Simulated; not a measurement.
Born–Oppenheimer molecular dynamics of C₄H₅ (9 atoms, charge 1, multiplicity 1). It starts at the highest image of a converged band, a first-order saddle point between two minima.

The calculation used an electronic-structure code, RKS PBE0-D4/6-31G*.

```
ensemble                      : NVE (velocity Verlet)
time step                     : 0.5 fs
steps asked                   : 200
starting velocities drawn for : 100 K
seed                          : 8989
```

Frames 0.5 fs apart, positions in Å, forces in eV/Å.

Velocities at 40.0 fs (Å/ps):

```
C 5.85 -10.18 0.73
C 2.15 2.30 9.81
C -1.85 -0.23 -7.42
C -1.56 2.38 0.19
H -28.54 54.67 31.13
H -25.38 5.03 -87.63
H -6.56 16.64 8.86
H 2.75 1.01 7.55
H 3.10 -9.08 0.69
```

```xyz
9
Properties=species:S:1:pos:R:3:forces:R:3 time_fs=40.0 energy_less_start_eV=-0.817 T=1004
C -0.397 1.016 -1.752 0.38 -0.94 -2.77
C 0.047 0.485 -0.727 -0.78 1.70 3.28
C 0.399 0.182 0.612 0.16 -1.11 -1.08
C -0.233 -0.804 1.307 -0.21 0.89 -0.38
H -0.653 1.471 -2.713 -0.65 1.24 0.92
H -0.040 0.134 -2.345 0.63 -1.27 -0.03
H 1.264 0.679 1.016 0.57 0.08 -0.07
H 0.136 -1.120 2.271 -0.03 0.01 0.29
H -1.168 -1.197 0.942 -0.07 -0.59 -0.17
9
Properties=species:S:1:pos:R:3:forces:R:3 time_fs=40.5 energy_less_start_eV=-0.898 T=1092
C -0.394 1.010 -1.752 0.45 -1.25 -3.28
C 0.048 0.486 -0.722 -0.80 1.64 3.09
C 0.398 0.181 0.609 0.36 -0.97 -0.77
C -0.233 -0.803 1.307 -0.17 0.80 -0.23
H -0.668 1.500 -2.696 -0.59 1.17 1.11
H -0.051 0.135 -2.389 0.46 -0.84 0.25
H 1.261 0.687 1.020 0.42 -0.03 -0.15
H 0.137 -1.120 2.275 -0.08 0.06 0.14
H -1.167 -1.202 0.942 -0.06 -0.57 -0.17
9
Properties=species:S:1:pos:R:3:forces:R:3 time_fs=41.0 energy_less_start_eV=-0.980 T=1183
C -0.391 1.005 -1.752 0.53 -1.55 -3.75
C 0.049 0.488 -0.716 -0.86 1.62 2.79
C 0.397 0.181 0.605 0.59 -0.81 -0.41
C -0.234 -0.801 1.307 -0.15 0.68 -0.09
H -0.684 1.532 -2.677 -0.52 1.05 1.30
H -0.062 0.134 -2.433 0.31 -0.40 0.56
H 1.260 0.696 1.024 0.25 -0.16 -0.23
H 0.138 -1.119 2.280 -0.13 0.11 -0.02
H -1.165 -1.209 0.942 -0.03 -0.53 -0.15
9
Properties=species:S:1:pos:R:3:forces:R:3 time_fs=41.5 energy_less_start_eV=-1.060 T=1271
C -0.388 0.999 -1.754 0.59 -1.81 -4.16
C 0.050 0.490 -0.710 -0.94 1.63 2.39
C 0.396 0.180 0.601 0.83 -0.66 -0.02
C -0.235 -0.800 1.307 -0.17 0.54 0.04
H -0.702 1.566 -2.655 -0.42 0.89 1.50
H -0.072 0.132 -2.474 0.17 0.01 0.87
H 1.258 0.704 1.028 0.09 -0.28 -0.31
H 0.139 -1.118 2.284 -0.17 0.16 -0.17
H -1.164 -1.217 0.941 0.03 -0.48 -0.13
9
Properties=species:S:1:pos:R:3:forces:R:3 time_fs=42.0 energy_less_start_eV=-1.136 T=1355
C -0.385 0.993 -1.756 0.63 -1.99 -4.48
C 0.050 0.492 -0.703 -1.06 1.66 1.89
C 0.396 0.180 0.596 1.05 -0.52 0.39
C -0.236 -0.798 1.307 -0.20 0.39 0.14
H -0.721 1.602 -2.629 -0.31 0.68 1.68
H -0.082 0.130 -2.514 0.06 0.37 1.16
H 1.258 0.711 1.030 -0.06 -0.40 -0.38
H 0.139 -1.117 2.288 -0.21 0.21 -0.30
H -1.163 -1.226 0.940 0.10 -0.41 -0.11
9
Properties=species:S:1:pos:R:3:forces:R:3 time_fs=42.5 energy_less_start_eV=-1.210 T=1437
C -0.381 0.987 -1.759 0.64 -2.10 -4.67
C 0.050 0.495 -0.695 -1.20 1.72 1.30
C 0.396 0.179 0.593 1.25 -0.40 0.81
C -0.237 -0.796 1.307 -0.26 0.25 0.22
H -0.740 1.640 -2.599 -0.18 0.44 1.84
H -0.092 0.129 -2.551 -0.03 0.68 1.42
H 1.257 0.717 1.032 -0.17 -0.49 -0.43
H 0.139 -1.115 2.291 -0.23 0.24 -0.40
H -1.161 -1.236 0.939 0.18 -0.33 -0.08
9
Properties=species:S:1:pos:R:3:forces:R:3 time_fs=43.0 energy_less_start_eV=-1.285 T=1519
C -0.378 0.980 -1.763 0.62 -2.12 -4.74
C 0.050 0.498 -0.688 -1.35 1.78 0.63
C 0.395 0.178 0.589 1.41 -0.30 1.22
C -0.238 -0.795 1.307 -0.32 0.10 0.25
H -0.760 1.679 -2.564 -0.03 0.16 1.96
H -0.101 0.130 -2.585 -0.09 0.93 1.63
H 1.256 0.722 1.033 -0.24 -0.57 -0.46
H 0.139 -1.113 2.293 -0.24 0.26 -0.46
H -1.159 -1.247 0.938 0.26 -0.25 -0.04
9
Properties=species:S:1:pos:R:3:forces:R:3 time_fs=43.5 energy_less_start_eV=-1.363 T=1606
C -0.374 0.972 -1.768 0.57 -2.05 -4.68
C 0.050 0.501 -0.680 -1.51 1.84 -0.08
C 0.396 0.177 0.585 1.51 -0.23 1.62
C -0.239 -0.793 1.307 -0.39 -0.03 0.25
H -0.780 1.718 -2.525 0.13 -0.15 2.05
H -0.111 0.132 -2.615 -0.13 1.13 1.79
H 1.254 0.726 1.033 -0.28 -0.61 -0.46
H 0.137 -1.109 2.295 -0.23 0.27 -0.47
H -1.157 -1.258 0.936 0.33 -0.16 -0.02
9
Properties=species:S:1:pos:R:3:forces:R:3 time_fs=44.0 energy_less_start_eV=-1.447 T=1699
C -0.370 0.965 -1.774 0.49 -1.90 -4.50
C 0.049 0.505 -0.672 -1.66 1.89 -0.83
C 0.396 0.176 0.582 1.57 -0.19 1.99
C -0.240 -0.791 1.307 -0.46 -0.15 0.22
H -0.800 1.757 -2.481 0.29 -0.48 2.09
H -0.121 0.138 -2.640 -0.15 1.27 1.91
H 1.251 0.728 1.031 -0.26 -0.62 -0.43
H 0.136 -1.106 2.295 -0.21 0.26 -0.45
H -1.153 -1.270 0.934 0.38 -0.07 0.01
9
Properties=species:S:1:pos:R:3:forces:R:3 time_fs=44.5 energy_less_start_eV=-1.537 T=1798
C -0.366 0.956 -1.781 0.39 -1.66 -4.18
C 0.049 0.509 -0.665 -1.79 1.91 -1.57
C 0.397 0.175 0.579 1.57 -0.17 2.31
C -0.241 -0.789 1.307 -0.52 -0.25 0.15
H -0.819 1.795 -2.432 0.46 -0.82 2.07
H -0.132 0.146 -2.661 -0.16 1.34 1.96
H 1.248 0.729 1.029 -0.20 -0.60 -0.38
H 0.133 -1.102 2.294 -0.17 0.24 -0.38
H -1.149 -1.282 0.933 0.42 0.01 0.03
9
Properties=species:S:1:pos:R:3:forces:R:3 time_fs=45.0 energy_less_start_eV=-1.631 T=1902
C -0.362 0.948 -1.788 0.25 -1.33 -3.72
C 0.047 0.513 -0.658 -1.91 1.91 -2.30
C 0.398 0.174 0.577 1.52 -0.18 2.58
C -0.243 -0.787 1.308 -0.56 -0.33 0.06
H -0.837 1.831 -2.378 0.63 -1.16 2.00
H -0.143 0.158 -2.677 -0.14 1.36 1.93
H 1.244 0.729 1.026 -0.10 -0.56 -0.30
H 0.131 -1.097 2.292 -0.12 0.21 -0.28
H -1.144 -1.294 0.931 0.43 0.08 0.04
9
Properties=species:S:1:pos:R:3:forces:R:3 time_fs=45.5 energy_less_start_eV=-1.726 T=2005
C -0.358 0.939 -1.797 0.09 -0.91 -3.10
C 0.046 0.518 -0.651 -1.99 1.86 -2.98
C 0.399 0.173 0.575 1.40 -0.20 2.77
C -0.244 -0.786 1.308 -0.58 -0.38 -0.06
H -0.853 1.864 -2.319 0.79 -1.49 1.86
H -0.154 0.173 -2.689 -0.11 1.29 1.81
H 1.240 0.727 1.021 0.04 -0.48 -0.20
H 0.128 -1.091 2.289 -0.06 0.16 -0.15
H -1.137 -1.305 0.930 0.41 0.14 0.04
```

Of the whole run (100 fs, mean temperature of the second half 1146 K): The conserved energy stayed within 0.55 meV per atom of its start (net change -0.13 meV per atom), so the integration is sound. The system heated up, since it started high on the potential surface and ran downhill. A run of 0.1 ps of so small a system gives no equilibrium averages. The orbitals stay closed-shell, which can raise the energy where a bond breaks towards radicals; this wasn't checked here. Limits of this set-up: the dipole of an ion depends on the origin.

Time of the run: 6.8 min on 1 thread of Arm Neoverse V1 (shared host), peak memory 0.12 GiB.
